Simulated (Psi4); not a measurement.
# C2H5B− (SMILES [BH2-]C=C): UHF/def2-SVPD (density fitting)

Aim: the vertical ionisation energy of C2H5B− at UHF/def2-SVPD (density fitting), from 2 runs. 

The results are computed with Psi4 1.11.

2 further runs of the same task are left out: 2 set aside as unsound or not needed.

## Step 1: The system as given

The species is C2H5B− (8 atoms), meant as a doublet with charge -1. As SMILES, `[BH2-]C=C`. The shape is that of a GFN2-xTB optimisation.

Bond lengths: B1–C2 1.488 Å, C2–C3 1.392 Å, B1–H4 1.207 Å, B1–H5 1.213 Å, C2–H6 1.102 Å, C3–H7 1.088 Å, C3–H8 1.083 Å. Angles: B1–C2–C3 128.9°, B1–C2–H6 118.3°, C3–C2–H6 112.7°, C2–B1–H4 123.0°, C2–B1–H5 121.0°, C2–C3–H7 123.1°, C2–C3–H8 121.5°, H4–B1–H5 116.0°, H7–C3–H8 115.4°.

## Step 2: Energy and one-electron properties at UHF/def2-SVPD (density fitting)

File input.in:

```
memory 1600 mb

molecule molecule1 {
  -1 2
  B     -1.53092383     1.52961991    -1.21709701
  C      0.54847411     0.54327736     0.39799522
  C      1.17019401    -1.95159576     0.95155269
  H     -3.01050379     0.17457290    -2.30108171
  H     -1.82957614     3.78217345    -1.51389739
  H      1.82003303     1.91274299     1.31885876
  H      2.73853441    -2.47476644     2.17437557
  H      0.09378711    -3.51602443     0.18929387
  units au
}

set {
  basis     def2-SVPD
  reference uhf
  scf_type  mem_df
}

e_tot, wfn = energy('hf', return_wfn=True)
oeprop(wfn, 'MULTIPOLE(3)', 'DIPOLE', 'MAYER_INDICES', title='HF')
```

On the command line:

```bash
$ psi4 -n 1 input.in input.out
```

input.out:

```text
[...]
  Running in c1 symmetry.
[...]
  Nuclear repulsion =   57.311993726546874
[...]
  Multiplicity = 2
[...]
  Nalpha       = 12
  Nbeta        = 11
[...]
    Number of basis functions: 100
[...]
   @DF-UHF iter   1:  -103.04587968828979   -8.43377e-01   4.45961e-03 DIIS/ADIIS
[...]
   @DF-UHF iter  11:  -103.19521765991544   -1.61011e-07   9.57847e-07 DIIS
[...]
   @S^2 Observed:                8.611374822E-01
[...]
    Orbital Energies [Eh]
    ---------------------
    Alpha Occupied:
       1A    -11.025269     2A    -10.987739     3A     -7.322905
       4A     -0.796853     5A     -0.590378     6A     -0.449767
       7A     -0.395311     8A     -0.331726     9A     -0.249474
      10A     -0.218973    11A     -0.211709    12A     -0.019670
    Alpha Virtual:
      13A      0.227451    14A      0.256425    15A      0.290919
      16A      0.342907    17A      0.348903    18A      0.352725
      19A      0.369243    20A      0.384616    21A      0.395794
      22A      0.402212    23A      0.427143    24A      0.451875
      25A      0.473250    26A      0.488559    27A      0.508254
[...]
  @DF-UHF Final Energy:  -103.19521765991544
   => Energetics <=
    Nuclear Repulsion Energy =             57.3119937265468735
    One-Electron Energy =                -255.9970524842365194
    Two-Electron Energy =                  95.4898410977742174
    Total Energy =                       -103.1952176599154427
  UHF NO Occupations:
  HONO-2 :   10  A 1.9980122
  HONO-1 :   11  A 1.9485501
[...]
 Multipole Moments:
 ------------------------------------------------------------------------------------
     Multipole            Electronic (a.u.)      Nuclear  (a.u.)        Total (a.u.)
 ------------------------------------------------------------------------------------
 L = 1.  Multiply by 2.5417464519 to convert [e a0] to [Debye]
 Dipole X            :          0.3785025            0.5028172            0.8813197
 Dipole Y            :          0.0370308           -0.8231231           -0.7860923
 Dipole Z            :          0.2821844            0.4171896            0.6993740
 Magnitude           :                                                    1.3725121
[...]
```

It took 4.5 s on 1 thread of Intel Xeon Platinum 8259CL at 2.50GHz (Skylake/Cascade Lake), shared host; peak memory 0.21 GiB.

## Step 3: Singlet neutral C2H5B at the same level

File c2h5b.json:

```json
{
 "schema_name": "qcschema_input",
 "schema_version": 1,
 "molecule": {
  "schema_name": "qcschema_molecule",
  "schema_version": 2,
  "symbols": ["B", "C", "C", "H", "H", "H", "H", "H"],
  "geometry": [-1.53092383, 1.52961991, -1.21709701, 0.54847411, 0.54327736, 0.39799522, 1.17019401, -1.95159576, 0.95155269, -3.01050379, 0.1745729, -2.30108171, -1.82957614, 3.78217345, -1.51389739, 1.82003303, 1.91274299, 1.31885876, 2.73853441, -2.47476644, 2.17437557, 0.09378711, -3.51602443, 0.18929387],
  "molecular_charge": 0,
  "molecular_multiplicity": 1
 },
 "driver": "energy",
 "model": {
  "method": "hf",
  "basis": "def2-SVPD"
 },
 "keywords": {
  "reference": "uhf",
  "scf_type": "mem_df",
  "scf_properties": ["MULTIPOLE(3)", "DIPOLE", "MAYER_INDICES"]
 }
}
```

On the command line:

```bash
$ psi4 --qcschema c2h5b.json -n 1 --memory 1600MB
```

stdout:

```text
[...]
  Running in c1 symmetry.
[...]
  Nuclear repulsion =   57.311993726546874
[...]
  Multiplicity = 1
[...]
  Nalpha       = 11
  Nbeta        = 11
[...]
    Number of basis functions: 100
[...]
   @DF-UHF iter   1:  -103.14659316604687   -9.44090e-01   2.96159e-03 DIIS/ADIIS
[...]
   @DF-UHF iter   8:  -103.20968804399396   -3.32839e-07   6.17643e-07 DIIS
[...]
   @S^2 Observed:               -1.421085472E-14
[...]
    Orbital Energies [Eh]
    ---------------------
    Alpha Occupied:
       1A    -11.280120     2A    -11.224247     3A     -7.598210
       4A     -1.023799     5A     -0.813821     6A     -0.678060
       7A     -0.626432     8A     -0.564240     9A     -0.491886
      10A     -0.455584    11A     -0.385323
    Alpha Virtual:
      12A      0.049834    13A      0.082978    14A      0.112645
      15A      0.136240    16A      0.170300    17A      0.181298
      18A      0.188475    19A      0.208689    20A      0.215714
      21A      0.234102    22A      0.240934    23A      0.256299
      24A      0.282188    25A      0.305052    26A      0.316684
[...]
  @DF-UHF Final Energy:  -103.20968804399396
   => Energetics <=
    Nuclear Repulsion Energy =             57.3119937265468735
    One-Electron Energy =                -250.7598344265782657
    Two-Electron Energy =                  90.2381526560374425
    Total Energy =                       -103.2096880439939639
  UHF NO Occupations:
  HONO-2 :    9  A 2.0000000
  HONO-1 :   10  A 2.0000000
[...]
 Multipole Moments:
 ------------------------------------------------------------------------------------
     Multipole            Electronic (a.u.)      Nuclear  (a.u.)        Total (a.u.)
 ------------------------------------------------------------------------------------
 L = 1.  Multiply by 2.5417464519 to convert [e a0] to [Debye]
 Dipole X            :         -0.1347377            0.5028172            0.3680795
 Dipole Y            :          0.3934179           -0.8231231           -0.4297052
 Dipole Z            :         -0.1215057            0.4171896            0.2956839
 Magnitude           :                                                    0.6384027
[...]
```

The result, in JSON:

```text
{
 "driver": "energy",
 "model": {
  "method": "hf",
  "basis": "def2-SVPD"
 },
 "success": true,
 "return_result": -103.20968804399396,
 "properties": {
  "calcinfo_nbasis": 100,
  "calcinfo_nmo": 100,
  "calcinfo_nalpha": 11,
  "calcinfo_nbeta": 11,
  "calcinfo_natom": 8,
  "nuclear_repulsion_energy": 57.31199372654687,
  "return_energy": -103.20968804399396,
  "scf_one_electron_energy": -250.75983442657827,
  "scf_two_electron_energy": 90.23815265603744,
  "scf_dipole_moment": [0.3680795052778115, -0.429705181194185, 0.29568394223262584],
  "scf_total_energy": -103.20968804399396,
  "scf_iterations": 8
 }
}
```

Run time: 4.5 s. Hardware: 1 thread of Intel Xeon Platinum 8259CL at 2.50GHz (Skylake/Cascade Lake), shared host; peak memory 0.21 GiB.

## Step 4: Summary of results

At UHF/def2-SVPD (density fitting):

```
                                           quantity          value
                       doublet C2H5B−: total energy  -103.19522 Eh
 doublet C2H5B−: HOMO energy (highest over α and β)       -0.54 eV
  doublet C2H5B−: LUMO energy (lowest over α and β)        6.19 eV
                               doublet C2H5B−: ⟨S²⟩          0.861
                singlet neutral C2H5B: total energy  -103.20969 Eh
               singlet neutral C2H5B: dipole moment         1.62 D
                 singlet neutral C2H5B: HOMO energy      -10.49 eV
                 singlet neutral C2H5B: LUMO energy        1.36 eV
               singlet neutral C2H5B: HOMO–LUMO gap       11.84 eV
vertical detachment energy (to the singlet neutral)      -0.394 eV
```

**Reading.** The species is unbound against losing an electron at this level, by 0.39 eV (−38.0 kJ/mol); missing correlation or diffuse functions can give that sign where the real anion is bound. Only the singlet of the ionised species was computed; a triplet could lie lower. ⟨S²⟩ (doublet C2H5B−) is 0.86 where a pure doublet has 0.75: the reference is spin-contaminated.
